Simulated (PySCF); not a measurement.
Gas-phase reaction: (CH3)2SiH2 + C4H8 (1-butene) ⇌ CH3SiH + CH3C(CH3)2CH3

Computed with PySCF and rigid-rotor harmonic-oscillator thermochemistry at 1 bar. † marks an energy on the PBE0/def2-TZVP geometry and frequencies; other levels use their own. MP2 freezes the core. 6-31G* has spherical d functions here. All species are closed-shell singlets. B3LYP is the form with VWN-RPA correlation. CH3SiH: computed as isolated molecules; such fragments, hydroxides, amides, oligomers or adducts are transient or little studied in the gas. MP2 isn't extrapolated to the basis-set limit.

```csv
level,"ΔH°(298 K), kJ"
B3LYP/def2-TZVP†,145
HF/6-31G*,123
M06-2X/def2-TZVP†,124
MP2/def2-TZVPP†,129
PBE0/def2-SVP†,122
PBE0/def2-TZVP,…
LDA/def2-TZVP†,…
ωB97M-V/def2-TZVP†,…
ωB97X-V/def2-TZVP†,…
```

### Question
Fill in the missing entries.

### Answer

- PBE0/def2-TZVP, ΔH°(298 K), kJ: 135
- LDA/def2-TZVP†, ΔH°(298 K), kJ: 119
- ωB97M-V/def2-TZVP†, ΔH°(298 K), kJ: 125
- ωB97X-V/def2-TZVP†, ΔH°(298 K), kJ: 131
